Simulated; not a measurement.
The input, for the program:

```yaml
crystal:
  periodic: [false, false, false]
  atoms:
    - {symbol: Al, position_ang: [0.000000, 0.000000, 0.695038]}
    - {symbol: C, position_ang: [0.000000, 0.000000, -1.252764]}
    - {symbol: H, position_ang: [0.000000, 0.916303, -1.838714]}
    - {symbol: H, position_ang: [0.000000, -0.916304, -1.838714]}
basis:
  gaussian: {orbitals: "6-31G*"}
magnetization: {spin_polarized: false, initial_magnetization: 3}
correlation: {method: fic_mrcisd_q, electrons: outside_noble_gas, active_space: {window: {electrons: 5, orbitals: 5}, places: [1, 2]}}
accuracy: high
```

```sh
$ dft run in.yaml --threads 1 --pin off --events-out ev --progress --plain --max-ram 2393MiB
```

Task: What does the program do with this input?

Result: Refused. The input was made wrong on purpose (two definitions of the active space), so the run isn't a sound calculation of what was asked.
```
Error: invalid value for `correlation.active_space`: name one of window, places and ras
```

The run behind this (4 atoms in its input) lasted 0.03 s of wall time on one thread of Arm Neoverse V1. The host was shared, so the time is rough. The program was a development build.
